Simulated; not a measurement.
A geometry optimisation was started from the structure below. [hydrogen peroxide]+ (intended: bonds O1–O2, O1–H3, O2–H4), every atom displaced at random, sigma 0.20 A.

```xyz
4

O     -0.5530     0.0128     0.3057
O      0.6241     0.2500    -0.1895
H     -1.5016    -0.0731    -0.5923
H      1.4305    -0.1897     0.4761
```
Charge +1, spin multiplicity 2.

### Question
Describe the outcome of relaxing it with frozen-core CCSD(T)/def2-TZVP, unrestricted.

### Answer
After 7 energy evaluations the energy has fallen by 37.4 kcal/mol and the intended bonds are there. Against the start: Newly counted as bonds: O1–H3 (1.31 → 1.00 Å). The end point (C2h): minimum.

Final geometry:
Bond lengths (Å): O1–O2 1.317, O1–H3 0.998, O2–H4 0.998; angles (°): O2–O1–H3 103.7, O1–O2–H4 103.7.

At the end point <S²> of the reference = 0.77. Bonds are judged by distance (1.2 times the sum of covalent radii, 1.32 for bridging hydrogen, 1.5 where pieces are held stiffly; atoms across a flat four-ring of two O, N, S or halogen bridges, and doubly bridged s-block atoms, are not joined).
